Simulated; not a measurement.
Born–Oppenheimer molecular dynamics of BFH3N (6 atoms, charge 0, multiplicity 1). It starts from a relaxed structure.

Computed with RKS PBE/def2-SVP.

```
ensemble                      : NVE (velocity Verlet)
time step                     : 0.5 fs
steps asked                   : 100
starting velocities drawn for : 500 K
seed                          : 434468
```

Frames 0.5 fs apart, positions in Å, forces in eV/Å.

Velocities at 35 fs (Å/ps):

```
B 3.40 -2.95 -3.35
N -0.80 -2.63 -1.51
H 18.43 25.19 10.05
H -1.75 14.02 6.25
F -1.61 0.94 2.25
H -11.70 11.25 -1.90
```

```xyz
6
Properties=species:S:1:pos:R:3:forces:R:3 time_fs=35 energy_less_start_eV=0.145 T=224
B 0.018 0.001 0.099 -1.86 -0.44 -2.41
N -0.002 -0.008 1.459 -1.52 0.05 2.58
H -0.876 -0.036 2.052 1.12 -0.06 -1.06
H 0.818 0.118 2.029 0.67 0.10 0.32
F 1.146 0.138 -0.600 0.52 0.08 -0.09
H -1.076 -0.177 -0.562 1.07 0.26 0.66
6
Properties=species:S:1:pos:R:3:forces:R:3 time_fs=35.5 energy_less_start_eV=0.140 T=232
B 0.019 0.000 0.097 -2.02 -0.41 -2.28
N -0.002 -0.010 1.458 -1.16 0.11 2.56
H -0.865 -0.024 2.056 0.86 -0.10 -0.98
H 0.818 0.126 2.033 0.56 0.07 0.19
F 1.145 0.138 -0.599 0.62 0.07 -0.16
H -1.081 -0.171 -0.562 1.13 0.25 0.67
6
Properties=species:S:1:pos:R:3:forces:R:3 time_fs=36 energy_less_start_eV=0.129 T=253
B 0.020 -0.002 0.095 -2.13 -0.36 -2.07
N -0.003 -0.011 1.458 -0.64 0.17 2.44
H -0.853 -0.011 2.057 0.51 -0.13 -0.80
H 0.820 0.133 2.037 0.41 0.03 0.02
F 1.145 0.139 -0.598 0.71 0.07 -0.23
H -1.083 -0.164 -0.561 1.13 0.22 0.65
6
Properties=species:S:1:pos:R:3:forces:R:3 time_fs=36.5 energy_less_start_eV=0.117 T=276
B 0.021 -0.003 0.092 -2.18 -0.31 -1.80
N -0.004 -0.012 1.458 -0.01 0.23 2.22
H -0.839 0.001 2.057 0.06 -0.16 -0.55
H 0.822 0.140 2.041 0.24 -0.01 -0.16
F 1.144 0.139 -0.597 0.80 0.06 -0.30
H -1.082 -0.157 -0.558 1.09 0.19 0.60
6
Properties=species:S:1:pos:R:3:forces:R:3 time_fs=37 energy_less_start_eV=0.108 T=293
B 0.021 -0.005 0.089 -2.17 -0.25 -1.48
N -0.005 -0.013 1.459 0.67 0.28 1.90
H -0.825 0.012 2.055 -0.45 -0.16 -0.24
H 0.825 0.147 2.044 0.07 -0.06 -0.33
F 1.144 0.140 -0.596 0.88 0.06 -0.37
H -1.079 -0.150 -0.553 1.00 0.15 0.52
6
Properties=species:S:1:pos:R:3:forces:R:3 time_fs=37.5 energy_less_start_eV=0.105 T=298
B 0.020 -0.007 0.085 -2.09 -0.19 -1.11
N -0.005 -0.015 1.460 1.34 0.31 1.51
H -0.812 0.024 2.053 -0.97 -0.16 0.09
H 0.828 0.155 2.047 -0.08 -0.11 -0.47
F 1.143 0.140 -0.595 0.95 0.05 -0.42
H -1.073 -0.142 -0.548 0.86 0.10 0.41
6
Properties=species:S:1:pos:R:3:forces:R:3 time_fs=38 energy_less_start_eV=0.108 T=293
B 0.019 -0.009 0.081 -1.95 -0.12 -0.70
N -0.006 -0.016 1.461 1.91 0.32 1.09
H -0.801 0.034 2.050 -1.42 -0.13 0.40
H 0.830 0.162 2.049 -0.20 -0.16 -0.58
F 1.143 0.141 -0.594 1.00 0.04 -0.48
H -1.065 -0.134 -0.541 0.66 0.05 0.27
6
Properties=species:S:1:pos:R:3:forces:R:3 time_fs=38.5 energy_less_start_eV=0.112 T=286
B 0.018 -0.011 0.077 -1.75 -0.04 -0.27
N -0.006 -0.017 1.463 2.29 0.31 0.72
H -0.794 0.045 2.049 -1.73 -0.11 0.61
H 0.833 0.168 2.049 -0.28 -0.19 -0.65
F 1.143 0.141 -0.593 1.05 0.03 -0.52
H -1.055 -0.126 -0.534 0.42 0.00 0.10
6
Properties=species:S:1:pos:R:3:forces:R:3 time_fs=39 energy_less_start_eV=0.113 T=285
B 0.017 -0.013 0.073 -1.48 0.04 0.18
N -0.006 -0.018 1.464 2.42 0.30 0.44
H -0.791 0.055 2.049 -1.84 -0.09 0.69
H 0.834 0.174 2.048 -0.30 -0.21 -0.67
F 1.143 0.142 -0.592 1.07 0.01 -0.55
H -1.045 -0.117 -0.526 0.12 -0.05 -0.09
6
Properties=species:S:1:pos:R:3:forces:R:3 time_fs=39.5 energy_less_start_eV=0.110 T=291
B 0.015 -0.015 0.069 -1.16 0.12 0.62
N -0.005 -0.019 1.466 2.28 0.29 0.28
H -0.793 0.065 2.051 -1.72 -0.09 0.62
H 0.835 0.180 2.045 -0.28 -0.22 -0.64
F 1.143 0.142 -0.591 1.08 0.00 -0.58
H -1.034 -0.109 -0.519 -0.20 -0.10 -0.30
6
Properties=species:S:1:pos:R:3:forces:R:3 time_fs=40 energy_less_start_eV=0.105 T=298
B 0.012 -0.016 0.065 -0.80 0.21 1.05
N -0.004 -0.020 1.468 1.88 0.29 0.21
H -0.798 0.075 2.054 -1.40 -0.11 0.40
H 0.836 0.185 2.041 -0.20 -0.21 -0.56
F 1.143 0.143 -0.591 1.07 -0.02 -0.60
H -1.024 -0.101 -0.513 -0.55 -0.15 -0.51
6
Properties=species:S:1:pos:R:3:forces:R:3 time_fs=40.5 energy_less_start_eV=0.105 T=298
B 0.010 -0.018 0.061 -0.43 0.28 1.45
N -0.003 -0.021 1.470 1.30 0.29 0.21
H -0.807 0.085 2.059 -0.94 -0.15 0.10
H 0.835 0.190 2.035 -0.09 -0.19 -0.45
F 1.144 0.143 -0.590 1.05 -0.04 -0.60
H -1.015 -0.094 -0.507 -0.88 -0.19 -0.71
```

Of the whole run (50 fs, mean temperature of the second half 262 K): The conserved energy stayed within 0.39 meV per atom of its start (net change 0.16 meV per atom), so the integration is sound. A run of 0.05 ps of so small a system gives no equilibrium averages.

Time of the run: 96 s on 1 thread of Arm Neoverse V1, on a shared host, peak memory 0.09 GiB.
